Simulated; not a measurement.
# Molecular dynamics of C₂H₅ClNOP

The input (input.yaml):

```yaml
crystal:
  periodic: [false, false, false]
  atoms:
    - { symbol: O, position_ang: [1.344664, -2.905591, -0.053921] }
    - { symbol: P, position_ang: [0.361565, -2.120423, 1.045921] }
    - { symbol: "N", position_ang: [0.226425, -0.569718, 0.218291] }
    - { symbol: C, position_ang: [-0.619984, 0.438165, 0.404569] }
    - { symbol: C, position_ang: [-0.455357, 1.692214, -0.356276] }
    - { symbol: Cl, position_ang: [-1.723836, 1.831444, -1.707996] }
    - { symbol: H, position_ang: [1.304472, -2.460675, -0.926708] }
    - { symbol: H, position_ang: [1.204833, -0.645759, 0.911664] }
    - { symbol: H, position_ang: [-1.49244, 0.347056, 1.083939] }
    - { symbol: H, position_ang: [-0.615514, 2.600197, 0.256227] }
    - { symbol: H, position_ang: [0.530472, 1.735891, -0.85501] }
basis:
  gaussian: { orbitals: def2-SVP }
hamiltonian:
  xc: pbe
  dispersion: d4
md:
  timestep: 0.5
  n_steps: 200
  ensemble: nve
  temperature: 100.0
  initial_velocities: maxwell_boltzmann
  seed: 8730
```

Run as:

```bash
$ dft run input.yaml --threads 2 --pin off --max-ram 3072MiB --backend cpu --events-out ev --progress --plain --runs-dir out
```

It starts at the highest image of a converged band. Of that band: Neighbouring images differ by up to 1.4 eV, so the band resolves the path poorly. A vibrational analysis at the climbing image gives one clearly imaginary mode, 1170i cm⁻¹: a first-order saddle point.

Output, in part (step lines, the closing report, with atoms numbered from 0):

```
md step     0: t =     0.00 fs  T =   100.0 K  F+E_penalty+E_count = -27474.64518326 eV  E_kin = 0.116334 eV  conserved = -27474.52884926 eV  (32 SCF iters)
md step     1: t =     0.50 fs  T =    98.3 K  F+E_penalty+E_count = -27474.64321052 eV  E_kin = 0.114385 eV  conserved = -27474.52882584 eV  (34 SCF iters)
md step     2: t =     1.00 fs  T =    93.7 K  F+E_penalty+E_count = -27474.63783011 eV  E_kin = 0.109059 eV  conserved = -27474.52877109 eV  (34 SCF iters)
md step     3: t =     1.50 fs  T =    87.0 K  F+E_penalty+E_count = -27474.62988625 eV  E_kin = 0.101186 eV  conserved = -27474.52869976 eV  (34 SCF iters)
md step     4: t =     2.00 fs  T =    79.0 K  F+E_penalty+E_count = -27474.62049183 eV  E_kin = 0.091863 eV  conserved = -27474.52862857 eV  (34 SCF iters)
md step     5: t =     2.50 fs  T =    70.7 K  F+E_penalty+E_count = -27474.61076546 eV  E_kin = 0.082194 eV  conserved = -27474.52857170 eV  (34 SCF iters)
md step     6: t =     3.00 fs  T =    62.8 K  F+E_penalty+E_count = -27474.60160227 eV  E_kin = 0.073064 eV  conserved = -27474.52853871 eV  (36 SCF iters)
md step     7: t =     3.50 fs  T =    55.9 K  F+E_penalty+E_count = -27474.59352219 eV  E_kin = 0.064990 eV  conserved = -27474.52853262 eV  (35 SCF iters)
[... lines left out ...]
Total energy: -27475.45744081 eV, -1009.7044374158 hartree
Atom 0 at     1.411791    -2.839132    -0.046532 Å, force     0.651560     0.259398    -0.062822 eV/Å
Atom 1 at     0.245900    -2.141932     0.924601 Å, force    -1.086493     0.488994     0.712304 eV/Å
Atom 2 at     0.114835    -0.583126     0.160293 Å, force    -0.609166    -0.147068     1.663411 eV/Å
Atom 3 at    -0.547555     0.579200     0.599978 Å, force     3.012995    -1.533350    -1.591013 eV/Å
Atom 4 at    -0.397381     1.784593    -0.225132 Å, force    -1.770827     0.283290     0.647805 eV/Å
Atom 5 at    -1.685507     1.737374    -1.713129 Å, force     0.505057     0.192892     0.528060 eV/Å
Atom 6 at     2.233985    -2.678722     0.469616 Å, force     0.029516    -0.284946    -0.468378 eV/Å
Atom 7 at     0.676597    -0.745046    -0.699126 Å, force    -0.448083     1.141943    -0.335943 eV/Å
Atom 8 at    -0.644490     0.643899     1.705943 Å, force    -0.508083    -0.093650    -0.499129 eV/Å
Atom 9 at    -0.723773     2.605844     0.463249 Å, force     0.115831     0.126714    -0.723083 eV/Å
Atom 10 at     0.527012     2.070169    -0.763568 Å, force     0.107693    -0.434217     0.128787 eV/Å
Dipole moment:     0.745867     0.006451     0.441855 e Å
```

The steps, from the saved trajectory:

```
time (fs)  T (K)  potential energy less start (eV)  conserved less start (meV/atom)
      0.0    100                             0.000                             0.00
      3.0     63                             0.044                             0.03
      6.0     30                             0.082                             0.02
      9.0     22                             0.091                             0.04
     12.0     62                             0.044                             0.02
     15.0     98                             0.002                             0.03
     18.0    155                            -0.063                             0.03
     21.0    291                            -0.221                             0.05
     24.0    585                            -0.564                             0.03
     27.0    930                            -0.967                            -0.10
     30.0    952                            -0.992                            -0.08
     33.0    816                            -0.834                            -0.05
     36.0    658                            -0.650                            -0.01
     39.0    508                            -0.475                            -0.01
     42.0    442                            -0.398                             0.03
     45.0    536                            -0.508                            -0.03
     48.0    678                            -0.672                             0.04
     51.0    961                            -1.002                            -0.07
     54.0   1141                            -1.212                            -0.09
     57.0   1069                            -1.129                            -0.13
     60.0    615                            -0.598                             0.04
     63.0    408                            -0.358                             0.07
     66.0    616                            -0.600                            -0.02
     69.0    852                            -0.875                            -0.07
     72.0    821                            -0.839                            -0.05
     75.0    724                            -0.725                             0.01
     78.0    791                            -0.804                            -0.02
     81.0    823                            -0.842                            -0.08
     84.0    659                            -0.650                            -0.02
     87.0    480                            -0.443                            -0.02
     90.0    481                            -0.442                             0.06
     93.0    807                            -0.823                            -0.08
     96.0    967                            -1.010                            -0.08
     99.0    888                            -0.918                            -0.07
```

The run went to its last step. The conserved energy stayed within 0.16 meV per atom of its start (net change -0.022 meV per atom), so the integration is sound. The kinetic energy rose, since the run started high on the potential surface and went downhill. A run of 0.1 ps of so small a system gives no equilibrium averages. The orbitals stay closed-shell, which can raise the energy where a bond breaks towards radicals; this wasn't checked here.

Between its relaxed ends the band would form N3–H8 and break P2–H8. These pairs go: N3–H8 1.20 → 1.04 Å, P2–H8 1.70 → 2.18 Å. In the last frame they stand as after the step (other bonds may differ from the relaxed reactants and products). It ends as one piece, C2H5ClNOP. Pairs count as bonded within 1.25 times the sum of covalent radii (0.12 Å more for H–H).

Last frame:

```xyz
11
Properties=species:S:1:pos:R:3
O 1.412 -2.839 -0.046
P 0.246 -2.142 0.925
N 0.115 -0.583 0.160
C -0.548 0.579 0.600
C -0.397 1.785 -0.225
Cl -1.685 1.737 -1.713
H 2.234 -2.679 0.470
H 0.677 -0.745 -0.699
H -0.644 0.644 1.706
H -0.724 2.606 0.463
H 0.527 2.070 -0.764
```

The run took 6.1 min on 2 threads of Intel(R) Xeon(R) Platinum 8488C (Sapphire Rapids), on a shared host, peak memory 0.27 GiB.
